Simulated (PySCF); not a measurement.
**CCSD(T)/STO-3G run of BH3O (BH2(OH))**

What is the energy change on altering one bond length of BH3O (BH2(OH)) at CCSD(T)/STO-3G? Input form: a Python script.

Program for the calculation: PySCF 2.14.0.

8 further runs of the same task are left out: 8 set aside as unsound or not needed.

## Step 1: The molecule

BH3O has 5 atoms, charge 0, and is taken as a singlet. SMILES: `[H]B([H])O`. The coordinates come from a GFN2-xTB relaxation.

Bond lengths: B1–O4 1.325 Å, B1–H2 1.172 Å, B1–H3 1.182 Å, O4–H5 0.958 Å. Angles: B1–O4–H5 117.9°, H2–B1–O4 115.8°, H3–B1–O4 122.8°, H2–B1–H3 121.4°.

## Step 2: The energy at CCSD(T)/STO-3G

The input, input.py:

```python
from pyscf import gto, scf, cc

mol = gto.M(
    atom='''
B        0.270970       0.302480      -0.108500
H        1.403550       0.390040      -0.395610
H       -0.432910       1.251360      -0.080700
O       -0.159420      -0.918700       0.174490
H       -1.082200      -1.025180       0.410320
''',
    basis='sto-3g',
    verbose=4,
    max_memory=1860,
    spin=0,
)

calc0 = scf.RHF(mol)
calc0.conv_tol = 1e-10
calc0.kernel()
if not calc0.converged:
    calc0 = calc0.newton().run(calc0.mo_coeff, calc0.mo_occ)

mycc = cc.CCSD(calc0, frozen=2)
mycc.kernel()
e_t = mycc.ccsd_t()
e_final = mycc.e_tot + e_t
print('E(%s) = %.9f' % ('CCSD(T)', e_final))
```

The run is started by

```console
$ OMP_NUM_THREADS=1 python input.py
```

Log:

```text
PySCF version 2.14.0

[INPUT] num. atoms = 5
[INPUT] num. electrons = 16
[INPUT] charge = 0
[INPUT] spin (= nelec alpha-beta = 2S) = 0
[INPUT] symmetry False subgroup None
[INPUT] Mole.unit = angstrom
[INPUT] Symbol           X                Y                Z      unit          X                Y                Z       unit  Magmom
[INPUT]  1 B      0.270970000000   0.302480000000  -0.108500000000 AA    0.512059087973   0.571604358158  -0.205035284515 Bohr   0.0
[INPUT]  2 H      1.403550000000   0.390040000000  -0.395610000000 AA    2.652325102133   0.737068777625  -0.747594552139 Bohr   0.0
[INPUT]  3 H     -0.432910000000   1.251360000000  -0.080700000000 AA   -0.818081336585   2.364727683236  -0.152500898252 Bohr   0.0
[INPUT]  4 O     -0.159420000000  -0.918700000000   0.174490000000 AA   -0.301260138778  -1.736091390638   0.329738311475 Bohr   0.0
[INPUT]  5 H     -1.082200000000  -1.025180000000   0.410320000000 AA   -2.045061612004  -1.937309428382   0.775392423432 Bohr   0.0

nuclear repulsion = 30.8085109473902
number of shells = 9
number of NR pGTOs = 39
number of NR cGTOs = 13
basis = sto-3g
ecp = {}

******** <class 'pyscf.scf.hf.RHF'> ********
method = RHF
initial guess = minao
damping factor = 0
level_shift factor = 0
DIIS = <class 'pyscf.scf.diis.CDIIS'>
diis_start_cycle = 1
diis_space = 8
diis_damp = 0
SCF conv_tol = 1e-10
SCF conv_tol_grad = None
SCF max_cycles = 50
direct_scf = True
direct_scf_tol = 1e-13
Set gradient conv threshold to 1e-05
Initial guess from minao.
init E= -100.052284641325
  HOMO = -0.306101123581861  LUMO = 0.185807662731905  gap/eV = 13.38552
cycle= 1 E= -99.9295615054166  delta_E= 0.123  |g|= 0.388  |ddm|= 2.38
  HOMO = -0.330660302294143  LUMO = 0.310384630360425  gap/eV = 17.44372
cycle= 2 E= -99.9785844702954  delta_E= -0.049  |g|= 0.138  |ddm|= 0.625
  HOMO = -0.38808547617813  LUMO = 0.31450294049305  gap/eV = 19.11840
cycle= 3 E= -99.9841444446466  delta_E= -0.00556  |g|= 0.0221  |ddm|= 0.173
  HOMO = -0.390821241745265  LUMO = 0.313087329104745  gap/eV = 19.15433
cycle= 4 E= -99.9843801834712  delta_E= -0.000236  |g|= 0.00102  |ddm|= 0.0457
  HOMO = -0.390595565444149  LUMO = 0.313318538921756  gap/eV = 19.15448
cycle= 5 E= -99.9843806766537  delta_E= -4.93e-07  |g|= 0.0002  |ddm|= 0.00195
  HOMO = -0.390650158166546  LUMO = 0.313256410584501  gap/eV = 19.15427
cycle= 6 E= -99.9843806964011  delta_E= -1.97e-08  |g|= 2.93e-05  |ddm|= 0.000418
  HOMO = -0.390649801379546  LUMO = 0.313258783645248  gap/eV = 19.15433
cycle= 7 E= -99.984380696949  delta_E= -5.48e-10  |g|= 6.48e-06  |ddm|= 7.4e-05
  HOMO = -0.390650355450148  LUMO = 0.313258113630505  gap/eV = 19.15433
cycle= 8 E= -99.9843806969791  delta_E= -3.01e-11  |g|= 1.39e-06  |ddm|= 1.62e-05
  HOMO = -0.39065049283547  LUMO = 0.313258253710181  gap/eV = 19.15433
Extra cycle  E= -99.9843806969804  delta_E= -1.28e-12  |g|= 6.1e-07  |ddm|= 2.28e-06
converged SCF energy = -99.9843806969804

******** <class 'pyscf.cc.ccsd.CCSD'> ********
CC2 = 0
CCSD nocc = 6, nmo = 11
frozen orbitals 2
max_cycle = 50
direct = 0
conv_tol = 1e-07
conv_tol_normt = 1e-05
diis_space = 6
diis_start_cycle = 0
diis_start_energy_diff = 1e+09
Init t2, MP2 energy = -100.066393115292  E_corr(MP2) -0.0820124183114192
Init E_corr(CCSD) = -0.0820124183116097
cycle = 1  E_corr(CCSD) = -0.0941784524700167  dE = -0.0121660342  norm(t1,t2) = 0.0551124
cycle = 2  E_corr(CCSD) = -0.100937546602961  dE = -0.00675909413  norm(t1,t2) = 0.0204625
cycle = 3  E_corr(CCSD) = -0.10373623568993  dE = -0.00279868909  norm(t1,t2) = 0.0109169
cycle = 4  E_corr(CCSD) = -0.104726663214843  dE = -0.000990427525  norm(t1,t2) = 0.00355248
cycle = 5  E_corr(CCSD) = -0.104541454084897  dE = 0.00018520913  norm(t1,t2) = 0.00103389
cycle = 6  E_corr(CCSD) = -0.104542806161581  dE = -1.35207668e-06  norm(t1,t2) = 0.00012688
cycle = 7  E_corr(CCSD) = -0.104540158368111  dE = 2.64779347e-06  norm(t1,t2) = 4.27977e-05
cycle = 8  E_corr(CCSD) = -0.104540086032315  dE = 7.23357958e-08  norm(t1,t2) = 1.14465e-05
cycle = 9  E_corr(CCSD) = -0.104539967247745  dE = 1.18784571e-07  norm(t1,t2) = 3.71416e-06
cycle = 10  E_corr(CCSD) = -0.104539969909873  dE = -2.66212806e-09  norm(t1,t2) = 7.80492e-07
CCSD converged
E(CCSD) = -100.0889206668903  E_corr = -0.1045399699098726
CCSD(T) correction = -0.00318290879247017
E(CCSD(T)) = -100.092103576
```

Wall time 0.54 s (1 thread of Arm Neoverse V2, shared host); peak memory 0.1 GiB.

## Step 3: The distorted shape

The input, geometry.xyz:

```xyz
5
BH3O
B      0.357035     0.546678    -0.165089
H      1.489615     0.634238    -0.452199
H     -0.346845     1.495558    -0.137289
O     -0.159420    -0.918700     0.174490
H     -1.082200    -1.025180     0.410320
```

The input, calc.py:

```python
from pyscf import gto, scf, cc

mol = gto.Mole()
mol.atom = 'geometry.xyz'
mol.max_memory = 1860
mol.verbose = 3
mol.basis = 'sto-3g'
mol.build()

myscf = scf.RHF(mol)
myscf.conv_tol = 1e-10
myscf.kernel()
if not myscf.converged:
    myscf = myscf.newton().run(myscf.mo_coeff, myscf.mo_occ)

mycc = cc.CCSD(myscf, frozen=2)
mycc.kernel()
e_t = mycc.ccsd_t()
energy = mycc.e_tot + e_t
print(f'total energy: {energy:.8f} hartree')
```

The run is started by

```console
$ OMP_NUM_THREADS=1 python calc.py
```

Log:

```text
converged SCF energy = -99.9334720856939
E(CCSD) = -100.0436071144977  E_corr = -0.1101350288037332
CCSD(T) correction = -0.00505429491742104
total energy: -100.04866141 hartree
```

It took 0.54 s on 1 thread of Arm Neoverse V2, shared host; peak memory 0.1 GiB.

## Step 4: Results

At CCSD(T)/STO-3G, 2 core orbitals frozen:

| quantity | value |
| --- | --- |
| first shape: total energy | -100.09210 Eh |
| first shape: dipole moment (Hartree–Fock density) | 1.64 D |
| first shape: HOMO energy (Hartree–Fock orbitals) | -10.63 eV |
| first shape: LUMO energy (Hartree–Fock orbitals) | 8.52 eV |
| first shape: HOMO–LUMO gap (Hartree–Fock orbitals) | 19.15 eV |
| first shape: correlation energy (2 core orbitals frozen) | -107.7 mEh |
| first shape: (T) correction | -3.18 mEh |
| first shape: T1 diagnostic | 0.021 |
| distorted shape: total energy | -100.04866 Eh |
| distorted shape: dipole moment (Hartree–Fock density) | 1.33 D |
| distorted shape: HOMO energy (Hartree–Fock orbitals) | -10.27 eV |
| distorted shape: LUMO energy (Hartree–Fock orbitals) | 6.98 eV |
| distorted shape: HOMO–LUMO gap (Hartree–Fock orbitals) | 17.25 eV |
| distorted shape: correlation energy (2 core orbitals frozen) | -115.2 mEh |
| distorted shape: (T) correction | -5.05 mEh |
| distorted shape: T1 diagnostic | 0.034 |
| energy change with the B1–O4 bond stretched from 1.325 to 1.590 Å | 1.182 eV |

In words: With the B1–O4 bond stretched from 1.325 to 1.590 Å the energy rises by 1.18 eV (27 kcal/mol). The first shape isn't relaxed at this level, so the change isn't measured from a minimum. The minimal basis adds a large error of its own. The T1 diagnostic (first shape) of 0.021 is above the customary mark for such species, so a single reference may not serve. Mulliken charges (first shape) of the mean-field density run from -0.35 on O4 to +0.29 on B1; they depend strongly on the basis. The triples (first shape) make up 3.0 % of the correlation energy. The T1 diagnostic (distorted shape) of 0.034 is above the customary mark for such species, so a single reference may not serve. The triples (distorted shape) make up 4.4 % of the correlation energy.
